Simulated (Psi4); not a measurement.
# CH5O+ (SMILES C[OH2+]): HF/CBS (Cholesky decomposition, extrapolation scf/cc-pv[dt]z)

Aim: the energy change on altering one bond length of CH5O+ at HF/CBS (Cholesky decomposition, extrapolation scf/cc-pv[dt]z), from 2 runs. The job is set up through a Python script.

The results are computed with Psi4 1.11.

2 further runs of the same task are left out: 2 set aside as unsound or not needed.

**1. The system as given**

The species is CH5O+ (7 atoms), meant as a singlet with charge +1. SMILES: `C[OH2+]`. Geometry: relaxed at PBE0-D4/def2-TZVP.

Bond lengths: C1–O2 1.498 Å, C1–H3 1.086 Å, C1–H4 1.086 Å, C1–H5 1.087 Å, O2–H6 0.974 Å, O2–H7 0.974 Å. Angles: C1–O2–H6 114.4°, C1–O2–H7 114.4°, O2–C1–H3 104.9°, O2–C1–H4 104.9°, O2–C1–H5 108.6°, H6–O2–H7 110.3°, H3–C1–H4 111.4°, H3–C1–H5 113.1°, H4–C1–H5 113.1°.

**2. A single-point energy at HF/CBS (Cholesky decomposition, extrapolation scf/cc-pv[dt]z)**

The input, ch5o.xyz:

```xyz
7
CH5O
C     -0.310200    -0.443600    -0.333100
O      0.309300     0.508700     0.643200
H     -0.013400    -1.429700     0.011600
H     -1.380700    -0.292600    -0.230000
H      0.059900    -0.210100    -1.328200
H      0.058900     1.440400     0.510200
H      1.276200     0.426900     0.726300
```

The input, job.py:

```python
import psi4

psi4.set_memory(1600000000)
psi4.set_num_threads(1)
psi4.set_output_file('output.dat', False)

with open('ch5o.xyz') as f:
    atoms = ''.join(f.readlines()[2:])
molecule = psi4.geometry('1 1\n' + atoms + 'symmetry c1')

psi4.set_options(dict(scf_type='cd', freeze_core=True))

E, wfn = psi4.energy("scf/cc-pv[dt]z", return_wfn=True)
print(f'total energy {E:.8f} hartree = {E * 27.211386:.5f} eV')
```

Launch:

```console
$ python job.py
```

output.dat, shortened:

```text
[...]
  Running in c1 symmetry.
[...]
  Nuclear repulsion =   46.000043756517087
[...]
  Multiplicity = 1
[...]
  Nalpha       = 9
  Nbeta        = 9
[...]
    Number of basis functions: 130
[...]
   @RHF iter   1:  -115.33974589199381   -1.74351e-01   2.28853e-03 DIIS/ADIIS
[...]
   @RHF iter   8:  -115.35806224146428   -1.58845e-08   3.75185e-07 DIIS
[...]
    Orbital Energies [Eh]
    ---------------------
    Doubly Occupied:
       1A    -20.951027     2A    -11.546494     3A     -1.746087
       4A     -1.224815     5A     -1.094362     6A     -0.970681
       7A     -0.918240     8A     -0.817518     9A     -0.790625
[...]
  @RHF Final Energy:  -115.35806224146428
   => Energetics <=
    Nuclear Repulsion Energy =             46.0000437565170870
    One-Electron Energy =                -242.5964949326020701
    Two-Electron Energy =                  81.2383889346207155
    Total Energy =                       -115.3580622414642818
[...]
 Multipole Moments:
 ------------------------------------------------------------------------------------
     Multipole            Electronic (a.u.)      Nuclear  (a.u.)        Total (a.u.)
 ------------------------------------------------------------------------------------
 L = 1.  Multiply by 2.5417464519 to convert [e a0] to [Debye]
 Dipole X            :          0.6451843           -0.1717733            0.4734110
 Dipole Y            :          0.9850363           -0.4488828            0.5361535
 Dipole Z            :          0.9849444           -1.1367621           -0.1518178
 Magnitude           :                                                    0.7311821
[...]
```

Standard output:

```text
total energy -115.40685204 hartree = -3140.38040 eV
```

Wall time 8.7 s (1 thread of AMD EPYC 7B13 (Zen 3), shared host); peak memory 0.32 GiB.

**3. The distorted shape at the same level**

The input, ch5o.sdf:

```

     RDKit          3D

  7  6  0  0  0  0  0  0  0  0999 V2000
   -0.2852   -0.5368   -0.3198 C   0  0  0  0  0  0  0  0  0  0  0  0
    0.3343    0.4155    0.6565 O   0  0  0  0  0  0  0  0  0  0  0  0
    0.0116   -1.5229    0.0249 H   0  0  0  0  0  0  0  0  0  0  0  0
   -1.3557   -0.3858   -0.2167 H   0  0  0  0  0  0  0  0  0  0  0  0
    0.0849   -0.3033   -1.3149 H   0  0  0  0  0  0  0  0  0  0  0  0
    0.0589    1.4404    0.5102 H   0  0  0  0  0  0  0  0  0  0  0  0
    1.3012    0.3337    0.7396 H   0  0  0  0  0  0  0  0  0  0  0  0
  2  1  1  0
  3  1  1  0
  4  1  1  0
  5  1  1  0
  6  2  1  0
  7  2  1  0
M  CHG  1   2   1
M  END
$$$$
```

The input, calc.py:

```python
import psi4
from rdkit import Chem

psi4.set_memory(1600000000)
psi4.set_num_threads(1)
psi4.set_output_file('ch5o.out', False)

rd = Chem.SDMolSupplier('ch5o.sdf', removeHs=False, sanitize=False)[0]
xyz = rd.GetConformer().GetPositions()
atoms = '\n'.join(f'{a.GetSymbol()} {x:.4f} {y:.4f} {z:.4f}' for a, (x, y, z) in zip(rd.GetAtoms(), xyz))
m = psi4.geometry('1 1\n' + atoms + '\nsymmetry c1')

psi4.set_options(dict(reference='rhf', scf_type='cd', freeze_core=True))

result, w = psi4.energy("scf/cc-pv[dt]z", return_wfn=True)
print(f'total energy {result:.8f} hartree = {result * 27.211386:.5f} eV')
```

Launch:

```console
$ python calc.py
```

ch5o.out, shortened:

```text
[...]
  Running in c1 symmetry.
[...]
  Nuclear repulsion =   45.522056253236499
[...]
  Multiplicity = 1
[...]
  Nalpha       = 9
  Nbeta        = 9
[...]
    Number of basis functions: 130
[...]
   @RHF iter   1:  -115.32819429732780   -2.36314e-01   2.27360e-03 DIIS/ADIIS
[...]
   @RHF iter   8:  -115.34847472290564   -2.16662e-08   4.47760e-07 DIIS
[...]
    Orbital Energies [Eh]
    ---------------------
    Doubly Occupied:
       1A    -20.950129     2A    -11.543212     3A     -1.724365
       4A     -1.216363     5A     -1.065636     6A     -0.959744
       7A     -0.911180     8A     -0.812581     9A     -0.785385
[...]
  @RHF Final Energy:  -115.34847472290564
   => Energetics <=
    Nuclear Repulsion Energy =             45.5220562532364994
    One-Electron Energy =                -241.8038454542594593
    Two-Electron Energy =                  80.9333144781173104
    Total Energy =                       -115.3484747229056353
[...]
 Multipole Moments:
 ------------------------------------------------------------------------------------
     Multipole            Electronic (a.u.)      Nuclear  (a.u.)        Total (a.u.)
 ------------------------------------------------------------------------------------
 L = 1.  Multiply by 2.5417464519 to convert [e a0] to [Debye]
 Dipole X            :          0.6407763           -0.1916312            0.4491451
 Dipole Y            :          1.0163718           -0.3748523            0.6415194
 Dipole Z            :          0.9905895           -1.1473266           -0.1567371
 Magnitude           :                                                    0.7986520
[...]
```

Standard output:

```text
total energy -115.39631604 hartree = -3140.09370 eV
```

Wall time 8.7 s (1 thread of AMD EPYC 7B13 (Zen 3), shared host); peak memory 0.35 GiB.

**4. Summary of results**

At HF/CBS (Cholesky decomposition, extrapolation scf/cc-pv[dt]z):

```
                                                         quantity          value
                                        first shape: total energy  -115.40685 Eh
                                    distorted shape: total energy  -115.39632 Eh
energy change with the O2–H6 bond stretched from 0.974 to 1.071 Å       0.287 eV
```

What this shows: With the O2–H6 bond stretched from 0.974 to 1.071 Å the energy rises by 0.29 eV (27.7 kJ/mol). The first shape isn't relaxed at this level, so the change isn't measured from a minimum.
